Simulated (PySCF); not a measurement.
The dipole of maleonitrile, `N#C/C=C\C#N` from its density and from atomic charges.

Coordinates (PBE0-D3(BJ)/def2-SVP, Å) and charges (e) from the PBE0/pcSseg-1 density (PySCF):

```
atom       x       y       z  Mulliken      IAO  Hirshfeld  ESP-fitted
  N1   2.072   1.595   0.393   -0.2114  -0.1884    -0.1767     -0.4086
  C2   1.442   0.644   0.188   +0.1183  +0.1318    +0.0822     +0.4316
  C3   0.701  -0.545  -0.070   -0.0816  -0.1420    +0.0087     -0.2272
  C4  -0.644  -0.603  -0.119   -0.0814  -0.1420    +0.0088     -0.2322
  C5  -1.501   0.516   0.082   +0.1183  +0.1317    +0.0822     +0.4329
  N6  -2.224   1.408   0.241   -0.2114  -0.1884    -0.1767     -0.4087
  H7   1.284  -1.455  -0.236   +0.1746  +0.1986    +0.0857     +0.2056
  H8  -1.131  -1.560  -0.324   +0.1746  +0.1986    +0.0858     +0.2067
```

What dipole does each set of charges give (1 e·Å = 4.803 D), and what does the density give?

The full density gives (0.26, -5.20, -1.03) D, 5.31 D in size; dipole vectors point from the negative to the positive end.

```json
{"scheme": "Mulliken", "μx": "0.23", "μy": "-4.47", "μz": "-0.89", "size (D)": "4.56", "share of the full size (%)": "86", "angle to the full dipole (°)": "0"}
{"scheme": "IAO", "μx": "0.21", "μy": "-4.08", "μz": "-0.81", "size (D)": "4.16", "share of the full size (%)": "78", "angle to the full dipole (°)": "0"}
{"scheme": "Hirshfeld", "μx": "0.17", "μy": "-3.38", "μz": "-0.67", "size (D)": "3.45", "share of the full size (%)": "65", "angle to the full dipole (°)": "0"}
{"scheme": "ESP-fitted", "μx": "0.26", "μy": "-5.20", "μz": "-1.03", "size (D)": "5.31", "share of the full size (%)": "100", "angle to the full dipole (°)": "0"}
```

Which set comes closest?

Length of the difference vector: ESP-fitted 0.00 D, Mulliken 0.75 D, IAO 1.15 D, Hirshfeld 1.86 D. Closest: ESP-fitted. 

What is left for the Hirshfeld atoms' own dipoles?

The shares of the density sum to the whole, so what Σ q r misses lies in dipoles about the nuclei. The atomic dipoles sum to (0.26, -5.20, -1.03) − (0.17, -3.38, -0.67) = (0.09, -1.82, -0.36) D, 1.86 D in size.

With the origin at the mean of the coordinates, (0.000, 0.000, 0.019) Å, which are the largest single terms, by size, of the ESP-fitted dipole along the direction of the full one?

N6 +3.01, N1 +3.01, H8 +1.53, H7 +1.52, C5 -1.23 D; all 8 atoms together +5.31 D. The single terms depend on the origin, their sum doesn't.

Give the size of the full dipole in other units.

5.31 D = 2.089 au = 1.106 e·Å = 17.71 × 10⁻³⁰ C·m.

Isolated species at its PBE0-D3(BJ)/def2-SVP geometry, gas phase.

The run behind these numbers computed NMR shieldings as well. On one thread of an Arm Neoverse N1, no GPU, shared host, this took 14 s.
